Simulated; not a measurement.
Harmonic frequencies (cm⁻¹) at PBE0-D4/def2-TZVP from the program: 95, 288, 350, 524, 585, 677, 746, 768, 854, 891, 966, 985, 1003, 1080, 1215, 1323, 1428, 1697, 1800, 3158, 3170, 3254, 3303, 3364.

Each molecule was computed in one conformer, which needn't be the lowest.

(1) Which molecule is it?
A. `C=CN1C=C1`
B. `N#CC1CC1`
C. `C=C1CC1=N`
D. `c1cc[nH]c1`

## Answers

(1) A.

Wall times of runs on species here: PBE0-D4/def2-TZVP vibrational analysis (4 runs), 76 s to 3.2 min each. They ran on 2 to 4 threads of Arm Neoverse V1 or Arm Neoverse V2 (where recorded). Some shared hosts; development build.
